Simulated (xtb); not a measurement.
# C3H5O (SMILES [CH2]OC=C) at GFN2-xTB, part 2 of 2

xtb 6.7.1. Earlier steps stand in the parts before.

**3. The distorted shape: the charge distribution at GFN2-xTB**

File xcontrol:

```
$chrg 0
$spin 1
$end
```

File coord:

```
$coord
     -0.315066477854      3.207934818476     -0.117639230710  c
      0.429296642636      0.895476959772     -0.900741736755  o
     -0.018330343409     -0.910847992070      0.456935776935  c
      0.694852296025     -3.230297837435     -0.152500898257  c
     -0.059764478417      4.675307154248     -1.508666631047  h
     -1.695700384506      3.333601605764      1.389228381066  h
     -1.037270669807     -0.467329270620      2.185468263130  h
      0.253034328087     -4.779873259628      1.100954440207  h
      1.716816184223     -3.614290185959     -1.881978247515  h
$end
```

Command:

```bash
$ xtb coord --gfn2 --ceh --pop --json -I xcontrol > out.txt 2> xtb.err
```

Output:

```text
* xtb version 6.7.1
   ID    Z sym.   atoms
    1    6 c      1, 3, 4
    2    8 o      2
    3    1 h      5-9

           -------------------------------------------------
          |                Calculation Setup                |
           -------------------------------------------------

          program call               : xtb coord --gfn2 --ceh --pop --json -I xcontrol
          coordinate file            : coord
          omp threads                :                     1

------------------------------------
 Calculation of CEH charges
 CEH charges written to ceh.charges
------------------------------------

           -------------------------------------------------
          |                 G F N 2 - x T B                 |
           -------------------------------------------------

      * Hamiltonian:
        H0-scaling (s, p, d)           1.850000    2.230000    2.230000
        zeta-weighting                 0.500000
      * Dispersion:
        s8                             2.700000
        a1                             0.520000
        a2                             5.000000
        s9                             5.000000
      * Repulsion:
        kExp                           1.500000    1.000000
        rExp                           1.000000
      * Coulomb:
        alpha                          2.000000
        third order                    shell-resolved
        anisotropic                    true
        a3                             3.000000
        a5                             4.000000
        cn-shift                       1.200000
        cn-exp                         4.000000
        max-rad                        5.000000

          ...................................................
          :                      SETUP                      :
          :.................................................:
          :  # basis functions                  21          :
          :  # atomic orbitals                  21          :
          :  # shells                           13          :
          :  # electrons                        23          :
          :  max. iterations                   250          :
          :  Hamiltonian                  GFN2-xTB          :
          :  restarted?                      false          :
          :  GBSA solvation                  false          :
          :  PC potential                    false          :
          :  electronic temp.          300.0000000     K    :
          :  accuracy                    1.0000000          :
          :  -> integral cutoff          0.2500000E+02      :
          :  -> integral neglect         0.1000000E-07      :
          :  -> SCF convergence          0.1000000E-05 Eh   :
          :  -> wf. convergence          0.1000000E-03 e    :
          :  Broyden damping             0.4000000          :
          :  net charge                          0          :
          :  unpaired electrons                  1          :
          ...................................................

 iter      E             dE          RMSdq      gap      omega  full diag
   1    -13.0605956 -0.130606E+02  0.403E+00    4.01       0.0  T
   2    -13.0806128 -0.200172E-01  0.300E+00    3.64       1.0  T
   3    -13.0858887 -0.527589E-02  0.169E+00    3.52       1.0  T
   4    -13.0900322 -0.414355E-02  0.610E-01    3.82       1.0  T
   5    -13.0924591 -0.242687E-02  0.173E-01    3.56       1.0  T
   6    -13.0926490 -0.189894E-03  0.515E-02    3.63       1.0  T
   7    -13.0926492 -0.147393E-06  0.156E-02    3.62       2.1  T
   8    -13.0926498 -0.626010E-06  0.366E-03    3.63       9.1  T
   9    -13.0926498 -0.588702E-07  0.164E-03    3.62      20.4  T
  10    -13.0926498 -0.738757E-08  0.328E-04    3.62     101.5  T
  11    -13.0926498 -0.161661E-09  0.623E-05    3.62     534.9  T

   *** convergence criteria satisfied after 11 iterations ***

         #    Occupation            Energy/Eh            Energy/eV
      -------------------------------------------------------------
         1        2.0000           -0.7547511             -20.5378
       ...           ...                  ...                  ...
         6        2.0000           -0.5430422             -14.7769
         7        2.0000           -0.5209604             -14.1761
         8        2.0000           -0.4723895             -12.8544
         9        2.0000           -0.4685031             -12.7486
        10        2.0000           -0.4480074             -12.1909
        11        2.0000           -0.4019951             -10.9388
        12        1.0000           -0.3047756              -8.2934 (HOMO)
        13                         -0.1715693              -4.6686 (LUMO)
        14                          0.0924573               2.5159
        15                          0.1104092               3.0044
        16                          0.1550136               4.2181
        17                          0.2374166               6.4604
       ...                                ...                  ...
        21                          0.6441777              17.5290
      -------------------------------------------------------------
                  HL-Gap            0.1332063 Eh            3.6247 eV
             Fermi-level           -0.2957789 Eh           -8.0486 eV

 SCC (total)                   0 d,  0 h,  0 min,  0.003 sec
 SCC setup                      ...        0 min,  0.000 sec (  2.295%)
 Dispersion                     ...        0 min,  0.000 sec (  1.006%)
 classical contributions        ...        0 min,  0.000 sec (  0.513%)
 integral evaluation            ...        0 min,  0.000 sec ( 13.300%)
 iterations                     ...        0 min,  0.002 sec ( 52.660%)
 molecular gradient             ...        0 min,  0.001 sec ( 27.813%)
 printout                       ...        0 min,  0.000 sec (  2.159%)

         :::::::::::::::::::::::::::::::::::::::::::::::::::::
         ::                     SUMMARY                     ::
         :::::::::::::::::::::::::::::::::::::::::::::::::::::
         :: total energy             -12.906733321733 Eh    ::
         :: gradient norm              0.171192380216 Eh/a0 ::
         :: HOMO-LUMO gap              3.624727156804 eV    ::
         ::.................................................::
         :: SCC energy               -13.092650108394 Eh    ::
         :: -> isotropic ES            0.005895674756 Eh    ::
         :: -> anisotropic ES          0.003323564938 Eh    ::
         :: -> anisotropic XC          0.005599552810 Eh    ::
         :: -> dispersion             -0.003619668713 Eh    ::
         :: repulsion energy           0.185916786661 Eh    ::
         :: add. restraining           0.000000000000 Eh    ::
         :: total charge              -0.000000000000 e     ::
         :::::::::::::::::::::::::::::::::::::::::::::::::::::

           -------------------------------------------------
          |                Property Printout                |
           -------------------------------------------------

    * Orbital Energies and Occupations

         #    Occupation            Energy/Eh            Energy/eV
      -------------------------------------------------------------
         1        2.0000           -0.7547511             -20.5378
         2        2.0000           -0.6838734             -18.6091
         3        2.0000           -0.6256377             -17.0245
         4        2.0000           -0.5972760             -16.2527
         5        2.0000           -0.5837243             -15.8839
         6        2.0000           -0.5430422             -14.7769
         7        2.0000           -0.5209604             -14.1761
         8        2.0000           -0.4723895             -12.8544
         9        2.0000           -0.4685031             -12.7486
        10        2.0000           -0.4480074             -12.1909
        11        2.0000           -0.4019951             -10.9388
        12        1.0000           -0.3047756              -8.2934 (HOMO)
        13                         -0.1715693              -4.6686 (LUMO)
        14                          0.0924573               2.5159
        15                          0.1104092               3.0044
        16                          0.1550136               4.2181
        17                          0.2374166               6.4604
        18                          0.2661676               7.2428
        19                          0.3250861               8.8460
        20                          0.6141088              16.7108
        21                          0.6441777              17.5290
      -------------------------------------------------------------
                  HL-Gap            0.1332063 Eh            3.6247 eV
             Fermi-level           -0.2957789 Eh           -8.0486 eV

     #   Z          covCN         q      C6AA      α(0)
     1   6 c        2.839    -0.036    28.877     8.807
     2   8 o        1.721    -0.121    16.131     5.423
     3   6 c        2.895     0.116    25.454     8.272
     4   6 c        2.843    -0.143    31.672     9.223
     5   1 h        0.926     0.051     2.312     2.378
     6   1 h        0.925     0.033     2.544     2.494
     7   1 h        0.925     0.011     2.872     2.650
     8   1 h        0.926     0.039     2.461     2.453
     9   1 h        0.925     0.050     2.317     2.380

 Mol. C6AA /au·bohr⁶  :        778.669767
 Mol. C8AA /au·bohr⁸  :      17305.353971
 Mol. α(0) /au        :         44.079976

Wiberg/Mayer (AO) data.
largest (>0.10) Wiberg bond orders for each atom

 ---------------------------------------------------------------------------
     #   Z sym  total        # sym  WBO       # sym  WBO       # sym  WBO
 ---------------------------------------------------------------------------
     1   6 c    3.387 --     2 o    1.175     5 h    0.980     6 h    0.970
                             4 c    0.177
     2   8 o    2.528 --     3 c    1.206     1 c    1.175
     3   6 c    3.932 --     4 c    1.692     2 o    1.206     7 h    0.942
     4   6 c    3.930 --     3 c    1.692     8 h    0.983     9 h    0.974
                             1 c    0.177
     5   1 h    0.997 --     1 c    0.980
     6   1 h    0.999 --     1 c    0.970
     7   1 h    1.000 --     3 c    0.942
     8   1 h    0.998 --     4 c    0.983
     9   1 h    0.997 --     4 c    0.974
 ---------------------------------------------------------------------------

Topologies differ in total number of bonds
Writing topology from bond orders to xtbtopo.mol

molecular dipole:
                 x           y           z       tot (Debye)
 q only:       -0.117       0.108       0.130
   full:       -0.258       0.109       0.171       0.833
molecular quadrupole (traceless):
                xx          xy          yy          xz          yz          zz
 q only:       -0.608      -0.362       0.892      -0.285      -0.131      -0.283
  q+dip:       -0.452      -0.955      -0.507      -1.482      -0.165       0.959
   full:       -0.196      -0.765      -0.276      -0.732      -0.275       0.472

           -------------------------------------------------
          | TOTAL ENERGY              -12.906733321733 Eh   |
          | GRADIENT NORM               0.171192380216 Eh/α |
          | HOMO-LUMO GAP               3.624727156804 eV   |
           -------------------------------------------------

------------------------------------------------------------------------
------------------------------------------------------------------------
 total:
 * wall-time:     0 d,  0 h,  0 min,  0.012 sec
 *  cpu-time:     0 d,  0 h,  0 min,  0.012 sec
 * ratio c/w:     1.000 speedup
 SCF:
 * wall-time:     0 d,  0 h,  0 min,  0.003 sec
 *  cpu-time:     0 d,  0 h,  0 min,  0.003 sec
 * ratio c/w:     1.000 speedup
```

Standard error:

```text
normal termination of xtb
```

Run time: 0.034 s. Hardware: 1 thread of Intel Xeon Platinum 8375C at 2.90GHz (Ice Lake), shared host.

Atomic charges (e):

| atom | Mulliken | Ceh |
| --- | --- | --- |
| C1 | -0.036 | -0.114 |
| O2 | -0.121 | +0.022 |
| C3 | +0.116 | +0.060 |
| C4 | -0.143 | -0.136 |
| H5 | +0.051 | +0.048 |
| H6 | +0.033 | +0.035 |
| H7 | +0.011 | +0.031 |
| H8 | +0.039 | +0.037 |
| H9 | +0.050 | +0.016 |

**4. Outcome**

This closing draws on all 2 parts.

Level: GFN2-xTB.

| quantity | value |
| --- | --- |
| first shape: total energy | -12.92147 Eh |
| first shape: dipole moment | 0.99 D |
| first shape: HOMO energy (partly filled) | -8.18 eV |
| first shape: LUMO energy | -5.29 eV |
| first shape: dispersion energy | -9.29 kJ/mol |
| first shape: largest force on an atom | 0.833 eV/Å |
| first shape: mean polarisability (D4 model) | 43.9 bohr³ |
| distorted shape: total energy | -12.90673 Eh |
| distorted shape: dipole moment | 0.83 D |
| distorted shape: HOMO energy (partly filled) | -8.29 eV |
| distorted shape: LUMO energy | -4.67 eV |
| distorted shape: dispersion energy | -9.50 kJ/mol |
| distorted shape: mean polarisability (D4 model) | 44.1 bohr³ |
| energy change with the O2–C3 bond shortened from 1.354 to 1.219 Å | 0.401 eV |

**Reading.** With the O2–C3 bond shortened from 1.354 to 1.219 Å the energy rises by 0.40 eV (9.2 kcal/mol). The first shape isn't relaxed at this level, so the change isn't measured from a minimum. The largest force (first shape) is 0.83 eV/Å: the shape isn't a stationary point for this species at this level. Mulliken charges (distorted shape) run from -0.14 on C4 to +0.12 on C3.
